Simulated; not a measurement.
The gradient vanishes at this geometry of hydrogen isocyanide.

```xyz
3

C      1.1229     0.1725    -0.0132
N     -0.0652    -0.0101     0.0006
H     -1.0577    -0.1624     0.0126
```
Charge 0, spin multiplicity 1.

Problem. Minimum or saddle, according to frozen-core full CI/6-31G, restricted?

Solution. Minimum. Vibrational wavenumbers (cm⁻¹): 496, 496, 1953, 3780. No other multiplicity that converged ends lower. Full CI is exact only within this basis and frozen core, and gives the lowest state of the symmetry of its starting determinant.
